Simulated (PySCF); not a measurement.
Gas-phase reaction: 3 (CH3)2SiF2 + 2 Si ⇌ 3 F2 + 3 H3SiCCH + 2 SiH3

Computed with PySCF (xtb for GFN2) and rigid-rotor harmonic-oscillator thermochemistry at 1 bar. † marks an energy on the PBE0/def2-TZVP geometry and frequencies; other levels use their own. MP2 freezes the core. Open shells (unrestricted): Si (multiplicity 3, electronic degeneracy 9), SiH3 (multiplicity 2); the rest are closed-shell singlets. GFN2 has no spin-polarisation term. Spin-orbit splitting is ignored; it lowers the true energy and changes the entropy of Si. MP2 isn't extrapolated to the basis-set limit; its ΔH°(298 K) is 2922.8 kJ in def2-SVP and 3046.1 kJ in def2-TZVPP. The harmonic model lacks anharmonicity and excited electronic states, which grow with temperature; levels with a mode under 35 cm⁻¹ are left out. Internal rotation in (CH3)2SiF2 is treated as a harmonic vibration of one conformer, which makes the entropy rough.

ΔH° and ΔS° at 298 K: GFN2-xTB 2078 kJ, 461 J/K; M06-2X/def2-TZVP† 3023 kJ, 493 J/K; MP2/def2-TZVPP† 3046 kJ, 493 J/K.

**Question.** With the heat capacities included, give log10 K (1 bar) at 800, 1200, 1400, 1600, 1800 K from GFN2-xTB, M06-2X/def2-TZVP†, MP2/def2-TZVPP†.

**Answer.** 
| T (K) | GFN2-xTB | M06-2X/def2-TZVP† | MP2/def2-TZVPP† |
|---|---|---|---|
| 800 | -111.0 | -171.5 | -173.1 |
| 1200 | -65.5 | -105.8 | -106.9 |
| 1400 | -52.6 | -87.1 | -88.0 |
| 1600 | -42.9 | -73.1 | -73.8 |
| 1800 | -35.4 | -62.2 | -62.9 |
